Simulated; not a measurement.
Input for the program: R-CCSD(T)/aug-cc-pV(T+d)Z on CH6Si (SMILES C[SiH3]). Files ending in .json are basis or fitting sets from the Basis Set Exchange.

Input:
```yaml
crystal:
  periodic: [false, false, false]
  atoms:
    - {symbol: C, position_ang: [0.75075208, -1.12211941, 3.23764206]}
    - {symbol: Si, position_ang: [-0.24961954, 0.43908871, 3.52048417]}
    - {symbol: H, position_ang: [1.71155339, -1.06620195, 3.75254409]}
    - {symbol: H, position_ang: [0.94455328, -1.27224041, 2.17437793]}
    - {symbol: H, position_ang: [0.21780961, -1.99817059, 3.61165887]}
    - {symbol: H, position_ang: [-0.51222285, 0.63482867, 4.96743741]}
    - {symbol: H, position_ang: [-1.55444208, 0.35870361, 2.81907479]}
    - {symbol: H, position_ang: [0.47766457, 1.62782090, 3.01324090]}
basis:
  gaussian:
    orbitals: aug-cc-pV_T+d_Z.json
magnetization: {spin_polarized: false}
correlation: {method: ccsd_t, electrons: outside_noble_gas}
scf: {lower_state_search: off}
```

Output:

```
WARN dft: RAYON_NUM_THREADS=1 ignored (pool sized by the plan → 1); use --threads N
Functional definition: HF
these checks for a lower state are left out or cut short: stability, starts, cluster_reference, orbital_swaps, neighbouring_geometries, increment
integrals: 1.41 GiB planned
1329 factors; integrals over basis functions are off by at most 1.3e-3 eV
mean field: 0.67 GiB planned
mean field evaluation 1: about -8986.5296 eV, gradient 2.7e1 eV
mean field evaluation 2: about -8986.5297 eV, gradient 2.7e1 eV
mean field evaluation 4: about -8988.6085 eV, gradient 2.4e0 eV
mean field evaluation 8: about -8988.6370 eV, gradient 3.6e-4 eV
mean field -8988.63704714 eV, -330.3263187655 hartree, gradient 1.5e-6 eV, S^2 0.000000; 0 other end points of the search recorded, 0 dependent functions left out
6 core orbitals not correlated
reference -8988.63704714 eV, -330.3263187655 hartree; 7, 7 occupied and 226, 226 virtual orbitals, 1329 factors
second order -8.80182602 eV of doubles, -0.00000000 eV of singles
coupled cluster: 1.62 GiB planned
cycle   1  -9.53306649 eV  change   -7.3e-1 eV  update   6.4e-2
cycle   2  -9.82889508 eV  change   -3.0e-1 eV  update   2.0e-2
cycle   3  -9.85269569 eV  change   -2.4e-2 eV  update   6.0e-3
cycle   4  -9.85053193 eV  change    2.2e-3 eV  update   1.9e-3
cycle   5  -9.85016933 eV  change    3.6e-4 eV  update   5.6e-4
cycle   6  -9.85010604 eV  change    6.3e-5 eV  update   1.8e-4
cycle   7  -9.85010434 eV  change    1.7e-6 eV  update   4.8e-5
cycle   8  -9.85011227 eV  change   -7.9e-6 eV  update   1.5e-5
perturbative correction -0.32275866 eV, -0.0118611618 hartree
Total energy: -8998.80991807 eV, -330.7001648765 hartree
Checks for a lower state left out: stability, starts, cluster_reference, orbital_swaps, neighbouring_geometries, increment
```

Self-consistency was reached.

Cost: roughly 8 core-minutes.
